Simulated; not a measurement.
The first iterations of a band of C2HNO2 (6 atoms, charge 0, multiplicity 1).

Computed with an electronic-structure code, RKS PBE0-D4/def2-SVP.

```yaml
movable_images: 7
climbing_image: yes
spring: 5.0 eV/Å²
optimiser: quadratic models (default)
start_path: through a guess of the saddle point
force_threshold: 0.05 eV/Å
iteration_limit: 60
end_points: relaxed
```

First end point:

```xyz
6
Properties=species:S:1:pos:R:3
N 1.553 -1.777 0.447
C 0.733 -0.965 0.544
O -0.193 -0.075 0.729
C -0.575 0.718 -0.350
O -0.112 0.635 -1.430
H -1.364 1.400 0.014
```

Last end point:

```xyz
6
Properties=species:S:1:pos:R:3
N 1.490 -1.843 0.798
C 0.660 -1.060 1.012
O -0.260 -0.206 1.287
C -0.648 1.140 -1.300
O -0.721 1.596 -2.324
H -0.477 0.310 0.480
```

| iteration | highest image above the first end (eV) | largest band force component (eV/Å) |
| --- | --- | --- |
| 1 | 4.234 | 6.756 |
| 2 | 2.789 | 5.548 |
| 3 | 2.261 | 4.625 |
| 4 | 2.356 | 5.168 |
| 5 | 2.271 | 2.031 |
| 6 | 2.383 | 1.875 |

Does the band converge within its limit, and where does its top end?

The run converged. It ended after 18 iterations with the highest image 2.192 eV above the first end. A vibrational analysis at the climbing image gives one clearly imaginary mode, 1211i cm⁻¹: a first-order saddle point. The orbitals stay closed-shell, which can raise the energy where a bond breaks towards radicals; this wasn't checked here.

Run time: 2.5 min on 1 CPU thread of a shared host.
